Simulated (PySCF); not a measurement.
Identify the unknown among the candidates.

All candidates are C3H3NO.

- 1H NMR: chemical shifts (computed TMS as zero) by class: 7.84 (1 H), 7.78 (1 H), 7.37 (1 H) ppm [GIAO B97-2/pcSseg-2]
- Polarisability: 42.8 au [CAM-B3LYP/aug-cc-pVTZ]
- 13C NMR: chemical shifts (computed TMS as zero) by class: 157.2 (1 C), 144.7 (1 C), 135.1 (1 C) ppm [GIAO B97-2/pcSseg-2]
- Rotational structure: rotational constants A, B, C: 10.196, 9.804, 4.998 GHz [PBE0-D3(BJ)/def2-TZVP]
- NMR, other nuclei: isotropic shieldings of nuclei other than C and H, by class: -29 (1 N), 8 (1 O) ppm [GIAO B97-2/pcSseg-2]
- Dipole: 1.58 D [CAM-B3LYP/aug-cc-pVTZ]
- UV, first state: lowest singlet excitation: 6.40 eV (194 nm, f = 0.159) [TDDFT CAM-B3LYP/aug-cc-pVTZ]
- Triplet: lowest triplet excitation (Tamm–Dancoff): 4.33 eV [TDA CAM-B3LYP/aug-cc-pVTZ]

Gas-phase values; electronic properties from PySCF, density fitting. Levels stand in brackets. Geometry: PBE0-D3(BJ)/def2-TZVP; no solvent, vibrations or thermal averaging. Each NMR value is the plain mean over a class of atoms that symmetry, rotation or inversion makes alike.

**Question.** Which candidate is it?
A. `c1cnoc1`
B. `C=CN=C=O`
C. `c1cocn1`
D. `CC(=O)C#N`

**Answer.** C. It is `c1cocn1`. Numbering: `[cH:1]1[cH:2][o:3][cH:4][n:5]1`. Its formula, C3H3NO, gives 3 degrees of unsaturation: 1 ring and 2 π bonds in the structure found (Kekulé form). 3 carbons fall into 3 classes; from least to most shielded: aromatic CH next to a ring nitrogen [C4] (157.2 ppm), aromatic CH next to a ring oxygen [C2] (144.7 ppm), aromatic CH next to a ring nitrogen [C1] (135.1 ppm). Hydrogen classes from least to most shielded: 1 H on an aromatic CH next to a ring nitrogen, C4 (7.84 ppm), 1 H on an aromatic CH next to a ring oxygen, C2 (7.78 ppm), 1 H on an aromatic CH next to a ring nitrogen, C1 (7.37 ppm). The other shieldings belong to: -29 ppm, pyridine-type nitrogen [N5]; 8 ppm, furan-type oxygen [O3]. The optimised geometry has point group Cs and is an asymmetric top.

The others, at the same levels:
- `c1cnoc1` fails: its computed 13C shifts are 164.3 (1 C), 154.8 (1 C), 108.1 (1 C) ppm, 1H shifts are 8.56 (1 H), 8.34 (1 H), 6.44 (1 H) ppm and dipole moment is 3.06 D (against 1.58 D).
- `CC(=O)C#N` fails: its computed 13C shifts are 183.3 (1 C), 118.9 (1 C), 35.2 (1 C) ppm, 1H shifts are 2.44 (3 H) ppm and smallest rotational constant is 3.038 GHz (against 4.998 GHz).
- `C=CN=C=O` fails: its computed 13C shifts are 135.4 (1 C), 132.1 (1 C), 120.1 (1 C) ppm, 1H shifts are 5.67 (1 H), 5.33 (1 H), 5.30 (1 H) ppm and rotational constant A is 22.081 GHz (against 10.196 GHz).

Each candidate is one conformer, not necessarily the lowest. The conformers computed, where there is a choice (atom-mapped SMILES and torsion angles):
- `[CH2:1]=[CH:2][N:3]=[C:4]=[O:5]`: C1–C2–N3–C4 0°

Wall-clock times with 8 atoms in the input: B97-2/pcSseg-2 NMR shielding (4 runs), 8.2 to 26 s each; TDDFT CAM-B3LYP/aug-cc-pVTZ (2 runs), 27 to 38 s each; PBE0-D3(BJ)/def2-TZVP geometry optimisation (3 runs), 48 s to 2 min each. They ran on one thread of various AMD EPYC and Arm Neoverse processors. Each time covers all that its run computed. The hosts were shared with other jobs, which can slow a run.
